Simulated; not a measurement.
# [OH···H···SiH₂], singlet: the ladder up to RCCSDT(Q)

Geometry: a point of a hydrogen-transfer path between rigid fragments, not a stationary point.

```xyz
6

O    -1.7659    0.0172    0.0000
H    -2.0152    0.9438    0.0000
H    -0.5079    0.0172    0.0000
Si    0.9821    0.0172    0.0000
H     1.5943   -0.8571    1.0900
H     1.5943   -0.8571   -1.0900
```

Basis cc-pVDZ. Correlated methods freeze the noble-gas cores, which leaves 14 electrons in 46 orbitals. R marks a restricted (for open shells ROHF) determinant, U an unrestricted one. Active spaces: pair = (2e, 2o) about the gap.

Full CI isn't at hand for all of this; RCCSDT(Q) serves as the reference, and is uncertain by about the last step of the cluster series. The frozen core follows each run's orbitals, which can shift R against U totals by a few meV.

Unrestricted rows (U) aren't spin-pure: their determinants' ⟨S²⟩ exceeds S(S+1) by up to 0.87, so they mix in states of higher spin.

- UHF ⟨S²⟩: 0.871
- T1 diagnostic (RCCSD): 0.0253
- largest doubles amplitude (RCCSD): 0.179

```tsv
level	E − E(RCCSDT(Q)) (kcal/mol)	share of correlation (%)	wall time
RHF	234.20	0.00	–
UHF	211.76	9.58	–
RMP2	30.47	86.99	–
UMP2	37.87	83.83	–
CISD	33.48	85.70	1.6 s
RCCSD	9.94	95.76	–
UCCSD	10.34	95.58	–
RCCSD(T)	2.07	99.12	2.5 s
UCCSD(T)	4.92	97.90	13 s
BCCD(T)	2.13	99.09	1.2 s
RCCSDT	1.07	99.54	–
UCCSDT	1.43	99.39	–
UCCSDT(Q)	0.05	99.98	79 s
CASSCF (pair space)	206.54	11.81	–
NEVPT2 (pair space)	25.18	89.25	0.81 s
MRCISD (pair space)	23.17	90.11	–
MRCISD+Q (pair space)	3.56	98.48	1.1 s
```

The correlation energy at RCCSDT(Q), counted from RHF, is -10.156 eV. That run took 19 s on 1 thread of Intel Xeon Platinum 8375C, shared host.

Times hold each run's SCF and search for its determinant on a shared host, so for small cases they say little of a method's own cost; they ran on 1 thread of Intel Xeon Platinum 8375C.
